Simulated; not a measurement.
Input (CCSD(T)/aug-cc-pVDZ):

Input:
```yaml
crystal:
  periodic: [false, false, false]
  atoms:
    - {symbol: C, position_ang: [-0.01425270, 0.12435824, 1.95470681]}
    - {symbol: C, position_ang: [-0.00757315, -0.19118066, 0.64278123]}
    - {symbol: C, position_ang: [-0.00245344, -0.56690684, -0.56877122]}
    - {symbol: C, position_ang: [0.01816492, 0.29533709, -1.79293461]}
    - {symbol: H, position_ang: [-0.94020781, 0.24704578, 2.51109267]}
    - {symbol: H, position_ang: [0.90535390, 0.22409239, 2.52600983]}
    - {symbol: H, position_ang: [0.03014765, 1.38655717, -1.59635947]}
    - {symbol: H, position_ang: [0.89256220, 0.07548540, -2.42067109]}
    - {symbol: H, position_ang: [-0.85116970, 0.09717232, -2.43476519]}
basis:
  gaussian:
    orbitals: aug-cc-pVDZ
total_charge: -1
magnetization: {spin_polarized: false}
correlation: {method: ccsd_t, electrons: outside_noble_gas}
output: {forces: true}
```

End of the output:

```
integrals: 0.33 GiB planned
1375 factors; integrals over basis functions are off by at most 8.7e-4 eV
mean field: 0.50 GiB planned
mean field evaluation 1: about -4195.9166 eV, gradient 2.5e1 eV
mean field evaluation 2: about -4195.9169 eV, gradient 2.5e1 eV
mean field evaluation 4: about -4198.1570 eV, gradient 3.1e0 eV
mean field evaluation 8: about -4198.2081 eV, gradient 1.6e-1 eV
mean field evaluation 16: about -4198.2024 eV, gradient 6.6e-1 eV
mean field -4198.20850303 eV, -154.2813168383 hartree, gradient 2.0e-6 eV, S^2 0.000000; 0 other end points of the search recorded, 0 dependent functions left out
4 core orbitals not correlated
reference -4198.20850303 eV, -154.2813168383 hartree; 11, 11 occupied and 122, 122 virtual orbitals, 1375 factors
densities: 1.88 GiB planned
second order -15.56864408 eV of doubles, -0.00000000 eV of singles
coupled cluster: 0.99 GiB planned
cycle   1  -15.92763461 eV  change   -3.6e-1 eV  update   1.1e-1
cycle   2  -16.39142959 eV  change   -4.6e-1 eV  update   3.4e-2
cycle   3  -16.51697741 eV  change   -1.3e-1 eV  update   2.1e-2
cycle   4  -16.51748693 eV  change   -5.1e-4 eV  update   7.4e-3
cycle   5  -16.51410430 eV  change    3.4e-3 eV  update   4.8e-3
cycle   6  -16.51431486 eV  change   -2.1e-4 eV  update   2.1e-3
cycle   7  -16.51381554 eV  change    5.0e-4 eV  update   1.1e-3
cycle   8  -16.51364694 eV  change    1.7e-4 eV  update   5.3e-4
cycle   9  -16.51373895 eV  change   -9.2e-5 eV  update   2.4e-4
cycle  10  -16.51380182 eV  change   -6.3e-5 eV  update   1.2e-4
cycle  11  -16.51372049 eV  change    8.1e-5 eV  update   6.5e-5
cycle  12  -16.51374698 eV  change   -2.6e-5 eV  update   3.5e-5
cycle  13  -16.51374862 eV  change   -1.6e-6 eV  update   1.8e-5
cycle  14  -16.51375875 eV  change   -1.0e-5 eV  update   8.3e-6
cycle  15  -16.51376538 eV  change   -6.6e-6 eV  update   4.0e-6
perturbative correction -0.75500748 eV, -0.0277460131 hartree
the calculation of the forces begins
Total energy: -4215.47727588 eV, -154.9159325356 hartree
Atom 0 at    -0.014253     0.124358     1.954707 Å, force    -0.005751     0.296705     1.168053 eV/Å
Atom 1 at    -0.007573    -0.191181     0.642781 Å, force    -0.000834     0.318792     0.593693 eV/Å
Atom 2 at    -0.002453    -0.566907    -0.568771 Å, force     0.001193    -0.991877    -1.673855 eV/Å
Atom 3 at     0.018165     0.295337    -1.792935 Å, force     0.002856     0.076878    -0.235002 eV/Å
Atom 4 at    -0.940208     0.247046     2.511093 Å, force    -0.413401     0.045024     0.221131 eV/Å
Atom 5 at     0.905354     0.224092     2.526010 Å, force     0.410765     0.034774     0.227793 eV/Å
Atom 6 at     0.030148     1.386557    -1.596359 Å, force     0.003495     0.384860     0.159816 eV/Å
Atom 7 at     0.892562     0.075485    -2.420671 Å, force     0.345796    -0.086868    -0.228026 eV/Å
Atom 8 at    -0.851170     0.097172    -2.434765 Å, force    -0.344119    -0.078288    -0.233603 eV/Å
Dipole moment:     0.007284     0.359849    -0.347492 e Å
```
